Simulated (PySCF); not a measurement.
C$_{4}$H$_{6}$, SMILES `C=C1CC1`, neutral singlet in the gas phase. 

Z-matrix (Å, degrees):
```
C
C 1 1.3106
H 2 1.0827 1 121.27
H 2 1.0827 3 117.46 1 -180.00
C 1 1.4582 2 148.38 3 -179.99
H 5 1.0829 1 118.69 2 73.42
H 5 1.0829 6 114.44 1 148.19
C 1 1.4582 2 148.38 3 0.00
H 8 1.0829 1 118.69 2 -73.42
H 8 1.0829 9 114.44 1 -148.19
```
Charge 0, spin multiplicity 1.

All levels are single points at this geometry (CAM-B3LYP-D3(BJ)/def2-TZVP); Pople sets use spherical d functions. Orbital energies aren't observables, and empty levels follow the basis.

| level | HOMO (eV) | LUMO (eV) | gap (eV) | dipole (D) | vertical IE, Delta-SCF (eV) |
|---|---|---|---|---|---|
| CAM-B3LYP-D3(BJ)/def2-TZVP in PySCF | -8.78 | 1.28 | 10.07 | 0.45 | 9.74 |
| B3LYP/6-311+G** in PySCF | -7.23 | -0.25 | 6.98 | 0.46 | – |
| BP86/6-31G* in PySCF | -6.04 | -0.43 | 5.61 | 0.44 | – |
| PBE/6-31G* in PySCF | -5.95 | -0.35 | 5.61 | 0.43 | 9.52 |
| SVWN5/6-31G* in PySCF | -6.07 | -0.50 | 5.57 | 0.46 | 9.76 |
| HF/STO-3G in PySCF | -8.56 | 8.41 | 16.97 | 0.20 | – |
